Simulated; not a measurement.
fcc Pt, treated with HSE06 (plane waves, PAW).

Geometries are from r²SCAN and were not relaxed again under HSE06. An unreconstructed slab of the (100) face has 6 atoms, two equal faces of 7.769 Å² each and an energy of -75148.7835 eV. A bulk cell of 2 atoms with the same orientation and in-plane k mesh has -25050.2221 eV. Energies are extrapolated to zero smearing.

Settings: plane-wave cutoff 500 eV, 10×10×1 k mesh (along the axes of the cell as run), Fermi–Dirac smearing 0.1 eV, scalar-relativistic PAW data made under PBE.

Worked out: γ = (E_slab − N E_bulk per atom)/2A = [-75148.7835 − 6 × (-25050.2221/2)]/(2 × 7.769) = 0.1212 eV/Å². With 16.022 J/m² per eV/Å² this is 1.94 J/m², or 0.94 eV per surface cell and face.

Note: exact exchange on metals is sensitive to the k mesh and can open a false gap; the run warned that the count of filled bands differs between k points; the run warned that its SCF threshold was loose for the stress; the run warned that its exchange threshold was loose for the stress.
